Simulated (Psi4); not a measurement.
# C6H8 (cis-2,3,4-hexatriene) at B3LYP/6-31G(d) (spherical functions)

Aim: the vertical ionisation energy of C6H8 (cis-2,3,4-hexatriene) at B3LYP/6-31G* (spherical functions), from 2 runs. 

The results are computed with Psi4 1.11.

2 further runs of the same task are left out: 2 set aside as unsound or not needed.

### Step 1. Starting point

C6H8 has 14 atoms, charge 0, and is taken as a singlet. SMILES: `CC=C=C=CC`. The coordinates come from a PBE0-D4/def2-TZVP relaxation.

Bond lengths: C1–C2 1.493 Å, C2–C3 1.314 Å, C3–C4 1.264 Å, C4–C5 1.314 Å, C5–C6 1.493 Å, C1–H7 1.095 Å, C1–H8 1.090 Å, C1–H9 1.095 Å, C2–H10 1.089 Å, C5–H11 1.089 Å, C6–H12 1.095 Å, C6–H13 1.095 Å, C6–H14 1.090 Å. Some angles: C1–C2–C3 124.7°, C2–C3–C4 179.8°, C3–C4–C5 179.8°, C4–C5–C6 124.7°, C1–C2–H10 117.1°, C3–C2–H10 118.2°, C2–C1–H7 110.7°, C2–C1–H8 111.4°, C2–C1–H9 110.7°, C4–C5–H11 118.2°.

### Step 2. Energy and forces at B3LYP/6-31G(d) (spherical functions)

File calc.dat:

```
memory 2200 mb

molecule {
  0 1
  C
  C 1 1.492934
  C 2 1.313615 1 124.73926
  C 3 1.263988 1 150.29482 2 179.99592
  C 4 1.31362 1 160.04866 2 179.98975
  C 5 1.492934 4 124.74041 1 -0.019
  H 1 1.094899 2 110.71104 3 -120.88899
  H 1 1.089719 7 108.57818 2 -122.52864
  H 1 1.094899 8 108.57957 7 115.71409
  H 2 1.088939 3 118.20452 1 -179.9965
  H 5 1.088937 4 118.20318 6 -179.99232
  H 6 1.094902 5 110.7103 11 59.13298
  H 6 1.094899 12 106.75812 5 120.5848
  H 6 1.089723 13 108.58047 12 -116.88717
  symmetry c1
  no_reorient
  no_com
}

set basis 6-31G*
set puream true
set e_convergence 1e-09
set d_convergence 1e-08
set scf_type pk
set dft_radial_points 99
set dft_spherical_points 590

energy_value, wavefunction = gradient("b3lyp", return_wfn=True)
print_variables()
```

On the command line:

```
$ psi4 calc.dat calc.out -n 1
```

calc.out:

```text
[...]
  Running in c1 symmetry.
[...]
  Nuclear repulsion =  191.198324876306799
[...]
  Multiplicity = 1
[...]
  Nalpha       = 22
  Nbeta        = 22
[...]
    Number of basis functions: 100
[...]
   @RKS iter   1:  -232.96212786343935   -4.00882e-01   8.26655e-03 ADIIS/DIIS
[...]
   @RKS iter  12:  -233.36451227968894   -5.96856e-13   1.28405e-09 DIIS
[...]
    Orbital Energies [Eh]
    ---------------------
    Doubly Occupied:
       1A    -10.192765     2A    -10.192758     3A    -10.182656
       4A    -10.181365     5A    -10.176253     6A    -10.176249
       7A     -0.806257     8A     -0.779439     9A     -0.716682
      10A     -0.659209    11A     -0.605651    12A     -0.493049
      13A     -0.477226    14A     -0.418283    15A     -0.416952
      16A     -0.413880    17A     -0.413540    18A     -0.374550
      19A     -0.374000    20A     -0.320646    21A     -0.245385
      22A     -0.214925
[...]
  @RKS Final Energy:  -233.36451227968894
   => Energetics <=
    Nuclear Repulsion Energy =            191.1983248763067991
    One-Electron Energy =                -690.7804084067927306
    Two-Electron Energy =                 294.9706860269138815
    DFT Exchange-Correlation Energy =     -28.7531147761168739
    Empirical Dispersion Energy =           0.0000000000000000
    VV10 Nonlocal Energy =                  0.0000000000000000
    Total Energy =                       -233.3645122796889382
[...]
 Multipole Moments:
 ------------------------------------------------------------------------------------
     Multipole            Electronic (a.u.)      Nuclear  (a.u.)        Total (a.u.)
 ------------------------------------------------------------------------------------
 L = 1.  Multiply by 2.5417464519 to convert [e a0] to [Debye]
 Dipole X            :          0.0011743           -0.0012798           -0.0001055
 Dipole Y            :          1.8728121           -1.9508826           -0.0780705
 Dipole Z            :          2.7165539           -2.8298047           -0.1132508
 Magnitude           :                                                    0.1375527
[...]
  -Total Gradient:
     Atom            X                  Y                   Z
    ------   -----------------  -----------------  -----------------
       1        0.000003501445    -0.001050246500     0.004000897012
       2       -0.000000475117    -0.005199622157    -0.002095951108
       3        0.000000985388    -0.000116328407    -0.000145844633
       4       -0.000000482532    -0.000090846793    -0.000165893872
       5       -0.000003524295    -0.000113945012    -0.005602654760
       6       -0.000001743110     0.004110584835     0.000446406829
       7       -0.001905157919    -0.001147994899     0.001579951261
       8        0.000001081438     0.002083321266     0.001270243752
       9        0.001904721016    -0.001147793558     0.001577472737
      10       -0.000006418664    -0.002406352235     0.000009520814
      11        0.000006035120     0.000865493241    -0.002247511416
      12        0.001904843196     0.001884462582    -0.000511476703
[...]
```


### Step 3. The doublet cation: a single-point energy at UB3LYP/6-31G(d) (spherical functions)

File input.json:

```json
{
 "schema_name": "qcschema_input",
 "schema_version": 1,
 "molecule": {
  "schema_name": "qcschema_molecule",
  "schema_version": 2,
  "symbols": ["C", "C", "C", "C", "C", "C", "H", "H", "H", "H", "H", "H", "H", "H"],
  "geometry": [5.2005074, 1.22210478, 0.56489583, 3.62778283, -1.08613899, 0.96228634, 1.18073868, -1.21605766, 0.56570841, -1.17389787, -1.33467577, 0.18232078, -3.62101761, -1.45149864, -0.21790432, -5.20562856, 0.69787586, -1.1281665, 6.69528076, 0.8597309, -0.81906399, 4.05909392, 2.80161347, -0.10062792, 6.13781156, 1.78067003, 2.32287025, 4.59594622, -2.77500612, 1.62930297, -4.57995913, -3.23770556, 0.13481306, -6.6998728, 1.13396796, 0.23494965, -6.14404765, 0.21327449, -2.90736254, -4.07271885, 2.39186415, -1.42404092],
  "molecular_charge": 1,
  "molecular_multiplicity": 2,
  "fix_symmetry": "c1",
  "fix_com": true,
  "fix_orientation": true
 },
 "driver": "energy",
 "model": {
  "method": "b3lyp",
  "basis": "6-31G*"
 },
 "keywords": {
  "reference": "uks",
  "puream": true,
  "e_convergence": 1e-09,
  "d_convergence": 1e-08,
  "scf_type": "pk",
  "dft_radial_points": 99,
  "dft_spherical_points": 590,
  "maxiter": 100
 }
}
```

On the command line:

```
$ psi4 --qcschema input.json -n 1 --memory 2200MB
```

stdout:

```text
[...]
  Running in c1 symmetry.
[...]
  Nuclear repulsion =  191.198299645233533
[...]
  Multiplicity = 2
[...]
  Nalpha       = 22
  Nbeta        = 21
[...]
    Number of basis functions: 100
[...]
   @UKS iter   1:  -232.80922279550882   -2.47978e-01   6.87920e-03 ADIIS/DIIS
[...]
   @UKS iter  13:  -233.07055534341222   -2.64322e-12   4.52724e-09 DIIS
[...]
   @S^2 Observed:                7.644715434E-01
[...]
    Orbital Energies [Eh]
    ---------------------
    Alpha Occupied:
       1A    -10.447855     2A    -10.447844     3A    -10.424838
       4A    -10.423542     5A    -10.360898     6A    -10.360894
       7A     -1.044539     8A     -1.011974     9A     -0.925782
      10A     -0.871084    11A     -0.827561    12A     -0.712168
      13A     -0.699264    14A     -0.630993    15A     -0.621510
      16A     -0.619187    17A     -0.606776    18A     -0.562704
      19A     -0.562361    20A     -0.547497    21A     -0.466654
      22A     -0.459612
    Alpha Virtual:
      23A     -0.271437    24A     -0.181927    25A     -0.063400
[...]
  @UKS Final Energy:  -233.07055534341222
   => Energetics <=
    Nuclear Repulsion Energy =            191.1982996452335328
    One-Electron Energy =                -681.3657141880282779
    Two-Electron Energy =                 285.5842547726033445
    DFT Exchange-Correlation Energy =     -28.4873955732208550
    Empirical Dispersion Energy =           0.0000000000000000
    VV10 Nonlocal Energy =                  0.0000000000000000
    Total Energy =                       -233.0705553434122521
[...]
 Multipole Moments:
 ------------------------------------------------------------------------------------
     Multipole            Electronic (a.u.)      Nuclear  (a.u.)        Total (a.u.)
 ------------------------------------------------------------------------------------
 L = 1.  Multiply by 2.5417464519 to convert [e a0] to [Debye]
 Dipole X            :         -0.0409805            0.0424433            0.0014627
 Dipole Y            :         15.2888706          -15.8419332           -0.5530626
 Dipole Z            :         -4.4833576            4.6456838            0.1623262
 Magnitude           :                                                    0.5763941
[...]
```

The result, in JSON:

```text
{
 "driver": "energy",
 "model": {
  "method": "b3lyp",
  "basis": "6-31G*"
 },
 "success": true,
 "return_result": -233.07055534341222,
 "properties": {
  "calcinfo_nbasis": 100,
  "calcinfo_nmo": 100,
  "calcinfo_nalpha": 22,
  "calcinfo_nbeta": 21,
  "calcinfo_natom": 14,
  "nuclear_repulsion_energy": 191.19829964523353,
  "return_energy": -233.07055534341222,
  "scf_one_electron_energy": -681.3657141880283,
  "scf_two_electron_energy": 285.58425477260334,
  "scf_xc_energy": -28.487395573220855,
  "scf_dipole_moment": [0.0014627363400927518, -0.5530625626757466, 0.16232616327586236],
  "scf_total_energy": -233.07055534341222,
  "scf_iterations": 13
 }
}
```


### Step 4. What came out

At B3LYP/6-31G* (spherical functions):

```
                                          quantity          value
                        singlet C6H8: total energy  -233.36451 Eh
                       singlet C6H8: dipole moment         0.35 D
                         singlet C6H8: HOMO energy       -5.85 eV
                         singlet C6H8: LUMO energy       -0.84 eV
                       singlet C6H8: HOMO–LUMO gap        5.00 eV
            singlet C6H8: largest force on an atom     0.288 eV/Å
                      doublet cation: total energy  -233.07056 Eh
doublet cation: HOMO energy (highest over α and β)      -12.51 eV
 doublet cation: LUMO energy (lowest over α and β)      -10.14 eV
                              doublet cation: ⟨S²⟩          0.764
vertical ionisation energy (to the doublet cation)       7.999 eV
```

What this shows: Removing an electron at fixed nuclei costs 8.00 eV (184 kcal/mol). The largest force (singlet C6H8) is 0.29 eV/Å: the shape isn't a stationary point for this species at this level. −ε(HOMO) before ionisation, 5.85 eV, is 2.15 eV below this ionisation energy.

Of two timed runs behind this (inputs of 14 atoms), the shorter needed 27 s of wall time and the longer 36 s, on one thread of Intel Xeon 6975P-C (Granite Rapids). The hosts were shared, so the times are rough.
